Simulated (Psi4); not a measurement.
**B3LYP/6-31G(d) (Cartesian functions) run of MgHF (SMILES [F][MgH])**

What is the vertical singlet–triplet gap of MgHF at B3LYP/6-31G* (Cartesian functions)? 

The calculation is run with Psi4 1.11.

6 further runs of the same task are left out: 5 that didn't finish, 1 set aside as unsound or not needed.

### 1 The structure to begin with

MgHF has 3 atoms, charge 0, and is taken as a singlet. SMILES: `[F][MgH]`. The shape is that of a PBE0-D4/def2-TZVP optimisation.

Bond lengths: F1–Mg2 1.756 Å, Mg2–H3 1.687 Å. Angles: F1–Mg2–H3 180.0°.

### 2 A single-point energy at B3LYP/6-31G(d) (Cartesian functions)

Contents of fhmg.py:

```python
import psi4

psi4.set_memory('1600 MB')
psi4.set_num_threads(1)
psi4.set_output_file('run.log', False)

molecule = psi4.geometry("""
0 1
F     -2.60517644     1.49704104    -1.27575411
Mg     0.02740103    -0.06122713     0.00831479
H      2.55717739    -1.55864611     1.24230595
units bohr
symmetry c1
""")

options = {'basis': '6-31G*', 'puream': False, 'e_convergence': 1e-09, 'd_convergence': 1e-08, 'scf_type': 'pk', 'dft_radial_points': 99, 'dft_spherical_points': 590}
psi4.set_options(options)

result, w = psi4.energy('B3LYP', molecule=molecule, return_wfn=True)
psi4.oeprop(w, 'MAYER_INDICES', 'QUADRUPOLE', 'MULLIKEN_CHARGES')
print(f'total energy {result:.8f} hartree = {result * 27.211386:.5f} eV')
```

Command:

```bash
$ python fhmg.py
```

run.log:

```text
[...]
  Running in c1 symmetry.
[...]
  Nuclear repulsion =   37.699329835983306
[...]
  Multiplicity = 1
[...]
  Nalpha       = 11
  Nbeta        = 11
[...]
    Number of basis functions: 36
[...]
   @RKS iter   1:  -300.45099492379984   -5.06011e-01   1.55708e-02 ADIIS/DIIS
[...]
   @RKS iter  10:  -300.57074822082205   -2.27374e-13   2.13153e-09 DIIS
[...]
    Orbital Energies [Eh]
    ---------------------
    Doubly Occupied:
       1A    -46.824125     2A    -24.600426     3A     -3.115920
       4A     -1.862589     5A     -1.862589     6A     -1.855339
       7A     -1.058879     8A     -0.362080     9A     -0.332324
      10A     -0.332324    11A     -0.293939
[...]
  @RKS Final Energy:  -300.57074822082205
   => Energetics <=
    Nuclear Repulsion Energy =             37.6993298359833062
    One-Electron Energy =                -495.7112519371004851
    Two-Electron Energy =                 179.5674433631216118
    DFT Exchange-Correlation Energy =     -22.1262694828264408
    Empirical Dispersion Energy =           0.0000000000000000
    VV10 Nonlocal Energy =                  0.0000000000000000
    Total Energy =                       -300.5707482208220540
[...]
 Multipole Moments:
 ------------------------------------------------------------------------------------
     Multipole            Electronic (a.u.)      Nuclear  (a.u.)        Total (a.u.)
 ------------------------------------------------------------------------------------
 L = 1.  Multiply by 2.5417464519 to convert [e a0] to [Debye]
 Dipole X            :          0.0000005           -0.0000002            0.0000002
 Dipole Y            :         -0.0000584            0.0000295           -0.0000289
 Dipole Z            :         -2.8227762            3.2438015            0.4210254
 Magnitude           :                                                    0.4210254
 L = 2.  Multiply by 1.3450342976 to convert [e a0^2] to [Debye ang]
 Quadrupole XX       :         -9.8781995            0.0000000           -9.8781995
 Quadrupole XY       :          0.0000000           -0.0000000            0.0000000
[...]
  Mulliken Charges: (a.u.)
   Center  Symbol    Alpha    Beta     Spin     Total
       1     F     4.75146  4.75146  0.00000 -0.50293
       2    MG     5.71508  5.71508  0.00000  0.56983
       3     H     0.53345  0.53345  0.00000 -0.06690
   Total alpha = 11.00000, Total beta = 11.00000, Total charge = -0.00000
  Mayer Bond Indices:
[...]
```

On the terminal:

```text
total energy -300.57074822 hartree = -8178.94665 eV
```

Wall time 5.4 s (1 thread of Intel Xeon Platinum 8259CL at 2.50GHz (Skylake/Cascade Lake), shared host); peak memory 0.36 GiB.

### 3 The triplet, same level

Contents of fhmg.xyz:

```xyz
3
FHMg
F     -1.378600     0.792200    -0.675100
Mg     0.014500    -0.032400     0.004400
H      1.353200    -0.824800     0.657400
```

Contents of fhmg_ase.py:

```python
import numpy as np
from ase.calculators.psi4 import Psi4
from ase.io import read

a = read('fhmg.xyz')
calc = Psi4(atoms=a, method='b3lyp', basis='6-31G*', memory='1600MB', num_threads=1, charge=0, multiplicity=3, label='fhmg', reference='uks')
calc.psi4.set_options({'puream': False, 'e_convergence': 1e-09, 'd_convergence': 1e-08, 'scf_type': 'pk', 'dft_radial_points': 99, 'dft_spherical_points': 590, 'maxiter': 200})
a.calc = calc

print(f'energy: {a.get_potential_energy():.6f} eV')
```

Command:

```bash
$ python fhmg_ase.py
```

fhmg.dat:

```text
[...]
  Running in c1 symmetry.
[...]
  Nuclear repulsion =   37.699329891020298
[...]
  Multiplicity = 3
[...]
  Nalpha       = 12
  Nbeta        = 10
[...]
    Number of basis functions: 36
[...]
   @UKS iter   1:  -300.22399094289153   -2.79007e-01   1.63468e-02 ADIIS/DIIS
[...]
   @UKS iter  14:  -300.37140645815822   -5.68434e-13   8.44177e-09 DIIS
[...]
   @S^2 Observed:                2.001702769E+00
[...]
    Orbital Energies [Eh]
    ---------------------
    Alpha Occupied:
       1A    -46.845742     2A    -24.613077     3A     -3.133328
       4A     -1.878582     5A     -1.875829     6A     -1.875829
       7A     -1.070033     8A     -0.462867     9A     -0.377728
      10A     -0.335435    11A     -0.335435    12A     -0.123779
    Alpha Virtual:
      13A     -0.045752    14A     -0.045752    15A      0.048732
      16A      0.107269    17A      0.145908    18A      0.145908
      19A      0.258816    20A      0.258816    21A      0.264474
      22A      0.307930    23A      0.307930    24A      0.532758
      25A      0.752020    26A      0.877796    27A      1.283589
[...]
  @UKS Final Energy:  -300.37140645815822
   => Energetics <=
    Nuclear Repulsion Energy =             37.6993298910202981
    One-Electron Energy =                -495.1763373560071955
    Two-Electron Energy =                 179.1725217960649275
    DFT Exchange-Correlation Energy =     -22.0669207892362316
    Empirical Dispersion Energy =           0.0000000000000000
    VV10 Nonlocal Energy =                  0.0000000000000000
    Total Energy =                       -300.3714064581582193
[...]
 Multipole Moments:
 ------------------------------------------------------------------------------------
     Multipole            Electronic (a.u.)      Nuclear  (a.u.)        Total (a.u.)
 ------------------------------------------------------------------------------------
 L = 1.  Multiply by 2.5417464519 to convert [e a0] to [Debye]
 Dipole X            :         -1.1174695            2.5738870            1.4564174
 Dipole Y            :          0.6614491           -1.5235285           -0.8620794
 Dipole Z            :         -0.5450089            1.2554740            0.7104651
 Magnitude           :                                                    1.8355090
[...]
```

Standard output:

```text
energy: -8173.522292 eV
```

It took 10 s on 1 thread of Intel Xeon Platinum 8259CL at 2.50GHz (Skylake/Cascade Lake), shared host; peak memory 0.38 GiB.

### 4 Outcome

At B3LYP/6-31G* (Cartesian functions):

| quantity | value |
| --- | --- |
| singlet: total energy | -300.57075 Eh |
| singlet: dipole moment | 1.07 D |
| singlet: HOMO energy | -8.00 eV |
| singlet: LUMO energy | -1.00 eV |
| singlet: HOMO–LUMO gap | 6.99 eV |
| triplet: total energy | -300.37141 Eh |
| triplet: dipole moment | 4.67 D |
| triplet: HOMO energy (highest over α and β) | -3.37 eV |
| triplet: ⟨S²⟩ | 2.002 |
| vertical energy of the triplet above the singlet | 5.424 eV |

In words: At this shape the triplet lies 5.42 eV (125 kcal/mol) above the singlet.
